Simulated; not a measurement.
Basis sets compared for the cluster C6H11. Total charge 0; doublet. Geometry PBE0-D4/def2-SVP. The program on 4 threads of Arm Neoverse V1 on a shared host; times are rough, and most runs start from earlier orbitals.

```xyz
17

C    -0.288   -1.341   -0.173
C    -0.249   -0.607   -1.472
C     1.142    0.582    0.046
C    -1.009    0.517    1.398
C     0.168   -0.289    0.858
C     0.517    0.669   -1.355
H     1.318    1.566    0.508
H     1.273    0.799   -2.151
H    -0.705   -0.967   -2.397
H     0.412   -2.203   -0.180
H     0.687   -0.766    1.706
H    -0.670    1.312    2.081
H    -0.150    1.552   -1.444
H     2.119    0.075   -0.020
H    -1.279   -1.768    0.063
H    -1.711   -0.126    1.952
H    -1.575    0.995    0.582
```

Another isomer (doublet) lies 0.12 eV lower at PBE0-D4/def2-TZVP; other spin states weren't run for this one.

Binding counts from free atoms (C triplet, H doublet) in the same basis, without a counterpoise term.

| level | functions | energy (Eh) | HOMO (eV) | LUMO (eV) | binding per atom (eV) | wall time |
| --- | --- | --- | --- | --- | --- | --- |
| PBE-D4/def2-SVP | 139 | -234.7168 | -3.84 | -1.81 | 4.36 | 2.6 s |
| PBE0-D4/def2-SVP | 139 | -234.7670 | -5.23 | -0.58 | 4.32 | 7.5 s |

(1) Estimate the rows for PBE-D4/def2-TZVP (with forces), PBE0-D4/def2-TZVP.

Results:

(1) 
| level | functions | energy (Eh) | HOMO (eV) | LUMO (eV) | binding per atom (eV) | wall time |
| --- | --- | --- | --- | --- | --- | --- |
| PBE-D4/def2-TZVP (with forces) | 252 | -234.9677 | -3.92 | -1.98 | 4.32 | 8.5 s |
| PBE0-D4/def2-TZVP | 252 | -235.0117 | -5.25 | -0.74 | 4.27 | 14 s |
